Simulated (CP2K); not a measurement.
# C3H4F2 (SMILES F/C=C\CF) at GFN1-xTB, part 2 of 2

CP2K 2026.2. The steps go on from the part before.

## Step 3: The distorted shape

qs.inp

```
&global
  project qs
  run_type ENERGY
  print_level MEDIUM
&end global
&force_eval
  method QUICKSTEP
  &dft
    charge 0
    multiplicity 1
    ! Quickstep
    &qs
      method XTB
      eps_default 1.0E-10
      &xtb
        gfn_type TBLITE
        &tblite
          method GFN1
        &end tblite
        check_atomic_charges F
      &end xtb
    &end qs
    ! cluster boundary conditions
    &poisson
      periodic NONE
      poisson_solver ANALYTIC
    &end poisson
    &scf
      scf_guess ATOMIC
      eps_scf 1.0E-06
      max_scf 150
      added_mos 4
      &diagonalization
        algorithm STANDARD
      &end diagonalization
      &mixing
        method DIRECT_P_MIXING
        alpha 0.4
      &end mixing
      &smear ON
        method FERMI_DIRAC
        electronic_temperature [K] 300
      &end smear
    &end scf
    ! extra output
    &print
      &moments
        periodic F
        reference COM
        max_moment 1
      &end moments
      &mo ON
        energies T
        occupation_numbers T
        ndigits 6
        &each
          qs_scf 0
        &end each
        add_last NUMERIC
      &end mo
      &hirshfeld OFF
      &end hirshfeld
    &end print
  &end dft
  ! structure
  &subsys
    ! vacuum box
    &cell
      abc [angstrom] 12.2 10.3 11.9
      periodic NONE
    &end cell
    &coord
      F     -2.582881     1.320185    -0.456527
      C     -0.756800    -0.083800    -1.148800
      C      0.269900    -0.355400    -0.364300
      C      0.439500     0.155200     1.019400
      F      1.656600     0.811400     1.133700
      H     -0.888900    -0.458700    -2.156900
      H      1.042400    -1.001300    -0.765600
      H      0.449800    -0.666700     1.742700
      H     -0.352600     0.856800     1.286900
    &end coord
    &topology
      &center_coordinates
      &end center_coordinates
    &end topology
  &end subsys
&end force_eval
```

Started as:

```bash
$ OMP_NUM_THREADS=1 cp2k.psmp -i qs.inp -o qs.out
```

The program printed:

```text
CP2K| version string:                                       CP2K version 2026.2
 CP2K| Input file name                                                    qs.inp

 GLOBAL| Basis set file name                                           BASIS_SET
 GLOBAL| Potential file name                                           POTENTIAL
 GLOBAL| Coordinate file name                                      __STD_INPUT__
 GLOBAL| Method name                                                        CP2K
 GLOBAL| Project name                                                         qs
 GLOBAL| Run type                                                         ENERGY
 GLOBAL| FFT library                                                       FFTW3
 GLOBAL| Diagonalization library                                       ScaLAPACK
 GLOBAL| Global print level                                               MEDIUM
 GLOBAL| Total number of message passing processes                             1
 GLOBAL| Number of threads for this process                                    1
 GLOBAL| CPU model name                                                  UNKNOWN

 CELL| Volume [angstrom^3]:                                          1495.354000
 CELL| Vector a [angstrom]:      12.200     0.000     0.000   |a| =    12.200000
 CELL| Vector b [angstrom]:       0.000    10.300     0.000   |b| =    10.300000
 CELL| Vector c [angstrom]:       0.000     0.000    11.900   |c| =    11.900000
 CELL| Angle (b,c), alpha [degree]:                                    90.000000
 CELL| Angle (a,c), beta  [degree]:                                    90.000000
 CELL| Angle (a,b), gamma [degree]:                                    90.000000
 CELL| Numerically orthorhombic:                                             YES
 CELL| Periodicity                                                          NONE

 GENERATE|  Preliminary Number of Bonds generated:                             0
 GENERATE|  Achieved consistency in connectivity generation.

                  #####   #####        #     #   #     #       #
                 #     # #     #      #    ##### #     #   # #####  ####
                 #     # #           #       #   ###   #       #   #    #
                 #     #  #####     #        #   #  #  #   #   #   ######
                 #   # #       #   #         #   #   # #   #   #   #
                 #    #  #     #  #          #   #  #  # # #   #    #   #
                  #### #  #####  #           #   ###   ##  #   #     ###

                                   GFN1-xTB
                                 Version 0.0

 xTB| Parameter file                                             xTB1_parameters
 xTB| Basis expansion STO-NG                                                   6
 xTB| Basis expansion STO-NG for Hydrogen                                      4
 xTB| Repulsive pair potential accuracy                               0.1000E-09
 xTB| Repulsive enhancement factor                                      0.000000
 xTB| Halogen interaction potential                                            T
 xTB| Halogen interaction potential cutoff radius                         20.000
 xTB| Nonbonded interactions                                                   F
 xTB| vdW potential type:                                              DFTD3(BJ)
 xTB| D3 Dispersion: Parameter                                         dftd3.dat
 xTB| Huckel constants ks kp kd                        1.850     2.250     2.000
 xTB| Huckel constants ksp k2sh                                  2.080     2.850
 xTB| Mataga-Nishimoto exponent                                            2.000
 xTB| Repulsion potential exponent                                         1.500
 xTB| Coordination number scaling kcn(s) kcn(p) kc     0.006    -0.003    -0.005
 xTB| Electronegativity scaling                                           -0.007
 xTB| Halogen potential scaling kxr kx2                          1.300     0.440
 xTB| SCC mixer:                                                       AUTO
 xTB| tblite accuracy:                                                 1.000E+00
 xTB| tblite SCC mixer damping:                                            0.400
 xTB| tblite SCC mixer iterations:                                           250
 xTB| tblite SCC mixer memory:                                               250
 xTB| tblite SCC mixer solver:                                         GVD
 xTB| tblite SCC mixer omega0:                                         1.000E-02
 xTB| tblite SCC mixer min weight:                                     1.000E+00
 xTB| tblite SCC mixer max weight:                                     1.000E+05
 xTB| tblite SCC mixer weight factor:                                  1.000E-02

 ATOMIC KIND INFORMATION

  1. Atomic kind: F                                     Number of atoms:       2

     Orbital Basis Set                                                 F _STO-6G

       Number of orbital shell sets:                                           2
       Number of orbital shells:                                               2
       Number of primitive Cartesian functions:                               12
       Number of Cartesian basis functions:                                    4
       Number of spherical basis functions:                                    4
       Norm type:                                                              3

     AE Potential information for                                       Fluorine
       Gaussian exponent of the core charge distribution:               3.858025
       Electronic configuration (s p d ...):                       2   5   0   0

  2. Atomic kind: C                                     Number of atoms:       3

     Orbital Basis Set                                                 C _STO-6G

       Number of orbital shell sets:                                           2
       Number of orbital shells:                                               2
       Number of primitive Cartesian functions:                               12
       Number of Cartesian basis functions:                                    4
       Number of spherical basis functions:                                    4
       Norm type:                                                              3

     AE Potential information for                                         Carbon
       Gaussian exponent of the core charge distribution:               3.373250
       Electronic configuration (s p d ...):                       2   2   0   0

  3. Atomic kind: H                                     Number of atoms:       4

     Orbital Basis Set                                                 H _STO-7G

       Number of orbital shell sets:                                           2
       Number of orbital shells:                                               2
       Number of primitive Cartesian functions:                               11
       Number of Cartesian basis functions:                                    2
       Number of spherical basis functions:                                    2
       Norm type:                                                              3

     AE Potential information for                                       Hydrogen
       Gaussian exponent of the core charge distribution:              12.500000
       Electronic configuration (s p d ...):                       1   0   0   0

 MOLECULE KIND INFORMATION

 All atoms are their own molecule, skipping detailed information

 TOTAL NUMBERS AND MAXIMUM NUMBERS

  Total number of            - Atomic kinds:                                   3
                             - Atoms:                                          9
                             - Shell sets:                                    18
                             - Shells:                                        18
                             - Primitive Cartesian functions:                104
                             - Cartesian basis functions:                     28
                             - Spherical basis functions:                     28

  Maximum angular momentum of the orbital basis functions:                     1

 MODULE QUICKSTEP: ATOMIC COORDINATES IN ANGSTROM

   Atom Kind Element         X             Y             Z       Z(eff)     Mass
      1    1 F     9      3.980259      6.310743      5.700573   7.0000  18.9984
      2    2 C     6      5.806341      4.906758      5.008300   4.0000  12.0107
      3    2 C     6      6.833041      4.635158      5.792800   4.0000  12.0107
[... 5 lines of this table left out ...]
      9    3 H     1      6.210540      5.847358      7.444000   1.0000   1.0079

 SCF PARAMETERS         Density guess:                                    ATOMIC
                        --------------------------------------------------------
                        max_scf:                                             150
                        max_scf_history:                                       0
                        max_diis:                                              4
                        --------------------------------------------------------
                        eps_scf:                                        1.00E-06
                        eps_scf_history:                                0.00E+00
                        eps_diis:                                       1.00E-01
                        eps_eigval:                                     1.00E-05
                        --------------------------------------------------------
                        level_shift [a.u.]:                             0.000000
                        added MOs                                        13    0
                        --------------------------------------------------------
                        Mixing method:                           DIRECT_P_MIXING
                        --------------------------------------------------------
                        Smear method:                                FERMI_DIRAC
                        Electronic temperature [K]:                        300.0
                        Electronic temperature [a.u.]:                  9.50E-04
                        Accuracy threshold:                             1.00E-10
                        --------------------------------------------------------
                        No outer SCF

 PW_GRID| Information for grid number                                          1
 PW_GRID| Cutoff [a.u.]                                                      1.0
 PW_GRID| spherical cutoff:                                                   NO
 PW_GRID|   Bounds   1             -6       5                Points:          12
 PW_GRID|   Bounds   2             -4       4                Points:           9
 PW_GRID|   Bounds   3             -6       5                Points:          12
 PW_GRID| Volume element (a.u.^3)   7.786         Volume (a.u.^3)     10091.1491
 PW_GRID| Grid span                                                    FULLSPACE

 POISSON| Solver                                                        ANALYTIC
 POISSON| Periodicity                                                       NONE

 Extrapolation method: initial_guess

 Number of electrons:                                                         30
 Number of occupied orbitals:                                                 15
 Number of molecular orbitals:                                                28

 Number of orbital functions:                                                 28
 Number of independent orbital functions:                                     28

 SCF WAVEFUNCTION OPTIMIZATION

  Step     Update method      Time    Convergence         Total energy    Change
  ------------------------------------------------------------------------------
     1 TBLite/Diag 0.40E+00    0.0     1.66114947       -12.6971990548 -1.27E+01
     2 TBLite/Diag 0.40E+00    0.0     1.67537529       -18.3569389783 -5.66E+00
     3 TBLite/Diag 0.40E+00    0.0     0.09003308       -18.4188309163 -6.19E-02
     4 TBLite/Diag 0.40E+00    0.0     0.05041550       -18.4565859475 -3.78E-02
     5 TBLite/Diag 0.40E+00    0.0     0.15174385       -18.5231406932 -6.66E-02
     6 TBLite/Diag 0.40E+00    0.0     0.95450998       -18.0288871386  4.94E-01
     7 TBLite/Diag 0.40E+00    0.0     0.64732725       -18.5880677951 -5.59E-01
     8 TBLite/Diag 0.40E+00    0.0     0.07526306       -18.5777377704  1.03E-02
     9 TBLite/Diag 0.40E+00    0.0     0.07542778       -18.5880422305 -1.03E-02
    10 TBLite/Diag 0.40E+00    0.0     0.07053469       -18.5877028998  3.39E-04
    11 TBLite/Diag 0.40E+00    0.0     0.06543798       -18.5884235157 -7.21E-04
    12 TBLite/Diag 0.40E+00    0.0     0.01238275       -18.5889181208 -4.95E-04
    13 TBLite/Diag 0.40E+00    0.0     0.01732047       -18.5891176833 -2.00E-04
    14 TBLite/Diag 0.40E+00    0.0     0.00184283       -18.5891046494  1.30E-05
    15 TBLite/Diag 0.40E+00    0.0     0.00340316       -18.5891233972 -1.87E-05
    16 TBLite/Diag 0.40E+00    0.0     0.00104809       -18.5891247204 -1.32E-06
    17 TBLite/Diag 0.40E+00    0.0     0.00017066       -18.5891247360 -1.57E-08
    18 TBLite/Diag 0.40E+00    0.0     0.00004562       -18.5891247373 -1.30E-09
    19 TBLite/Diag 0.40E+00    0.0     0.00000773       -18.5891247374 -6.16E-11
    20 TBLite/Diag 0.40E+00    0.0     0.00000010       -18.5891247374  7.82E-14

  *** SCF run converged in    20 steps ***

  Core Hamiltonian energy:                                    -18.79492407083476
  Repulsive potential energy:                                   0.14010712089274
  Electrostatic energy:                                         0.06788339331237
  Self-consistent dispersion energy:                            0.00000000000000
  Non-self consistent dispersion energy:                       -0.00219118059936
  Correction for halogen bonding:                               0.00000000000000
  Electronic entropic energy:                                  -0.00000000015573
  Fermi energy:                                                -0.44075873407138

  Total energy:                                               -18.58912473738473
  Total energy (extrapolated to T->0):                        -18.58912473730687

 MULLIKEN POPULATION ANALYSIS

  # Atom   Element   Kind        Atomic population                    Net charge
       1     F          1                 7.369589                     -0.369589
       5     F          1                 7.275206                     -0.275206
       2     C          2                 3.870182                      0.129818
[... 5 lines of this table left out ...]
       9     H          3                 0.929416                      0.070584
 # Total charge                          30.000000                      0.000000

 TB_DIPOLE| Dipole type                                             non-periodic
 TB_DIPOLE| Ref. Point [Bohr]      11.96885678      10.29758643      11.80574420
 TB_DIPOLE| Moment [a.u.]           0.99791509      -1.52185626      -0.28992886
 TB_DIPOLE| Moment [Debye]          2.53644691      -3.86817242      -0.73692560
 TB_DIPOLE| Derivative [a.u.]       0.00000000       0.00000000       0.00000000

 MO| EIGENVALUES AND OCCUPATION NUMBERS
 MO|
 MO|  Index      Eigenvalue [a.u.]        Eigenvalue [eV]             Occupation
 MO|      1              -0.866284             -23.572784               2.000000
 MO|      2              -0.725830             -19.750848               2.000000
 MO|      3              -0.714646             -19.446515               2.000000
[... 24 lines of this table left out ...]
 MO|     28               0.532979              14.503103               0.000000
 MO| Sum:                                                              30.000000
 MO| E(Fermi):           -0.440759 a.u.        -11.993655 eV

 ENERGY| Total FORCE_EVAL ( QS ) energy [hartree]            -18.589124737384733

 MEMORY| Estimated peak process memory [MiB]                                 143

 -------------------------------------------------------------------------------
 ----                             MULTIGRID INFO                            ----
 -------------------------------------------------------------------------------
 total grid count     :          1260              cutoff [a.u.]            1.00

 -------------------------------------------------------------------------------
 -                                                                             -
 -                                T I M I N G                                  -
 -                                                                             -
 -------------------------------------------------------------------------------
 SUBROUTINE                       CALLS  ASD         SELF TIME        TOTAL TIME
                                MAXIMUM       AVERAGE  MAXIMUM  AVERAGE  MAXIMUM
 CP2K                                 1  1.0    0.002    0.002    0.028    0.028
 qs_energies                          1  2.0    0.000    0.000    0.022    0.022
 scf_env_do_scf                       1  3.0    0.000    0.000    0.020    0.020
 scf_env_do_scf_inner_loop           20  4.0    0.001    0.001    0.019    0.019
 qs_scf_new_mos                      20  5.0    0.000    0.000    0.016    0.016
 calculate_dm_sparse                 21  6.0    0.000    0.000    0.009    0.009
 cp_dbcsr_plus_fm_fm_t               21  7.0    0.000    0.000    0.009    0.009
 dbcsr_multiply_generic              21  8.0    0.000    0.000    0.007    0.007
 copy_dbcsr_to_fm                    41  6.4    0.000    0.000    0.004    0.004
 make_m2s                            42  9.0    0.000    0.000    0.004    0.004
 qs_init_subsys                       1  2.0    0.001    0.001    0.003    0.003
 dbcsr_complete_redistribute         83  8.2    0.002    0.002    0.003    0.003
 qs_diis_b_step                      19  6.0    0.000    0.000    0.003    0.003
 eigensolver                         21  6.0    0.001    0.001    0.003    0.003
 copy_fm_to_dbcsr                    42  8.0    0.000    0.000    0.002    0.002
 -------------------------------------------------------------------------------

 -------------------------------------------------------------------------------
```

It took 0.22 s on 1 thread of Arm Neoverse V2, shared host.

## Step 4: Results

The summary covers parts 1 to 2.

Level: GFN1-xTB.

```
                                                         quantity         value
                                        first shape: total energy  -18.75014 Eh
           first shape: dipole moment (from atomic charges alone)        2.23 D
                                         first shape: HOMO energy     -12.50 eV
                                         first shape: LUMO energy      -7.29 eV
                                       first shape: HOMO–LUMO gap       5.21 eV
                                   first shape: dispersion energy  -5.65 kJ/mol
                                    distorted shape: total energy  -18.58912 Eh
       distorted shape: dipole moment (from atomic charges alone)        4.68 D
                                     distorted shape: HOMO energy     -12.53 eV
                                     distorted shape: LUMO energy     -11.47 eV
                                   distorted shape: HOMO–LUMO gap       1.05 eV
                               distorted shape: dispersion energy  -5.75 kJ/mol
energy change with the F1–C2 bond stretched from 1.336 to 2.405 Å      4.381 eV
```

**Reading.** One bond (distorted shape) is far stretched, which a spin-restricted single reference describes badly. With the F1–C2 bond stretched from 1.336 to 2.405 Å the energy rises by 4.38 eV (423 kJ/mol). The first shape isn't relaxed at this level, so the change isn't measured from a minimum. A restricted reference can't describe the breaking bond well at this length. The dipole (first shape) comes from point charges on the atoms alone, without atomic dipoles, so it is partial. The dipole (distorted shape) comes from point charges on the atoms alone, without atomic dipoles, so it is partial.
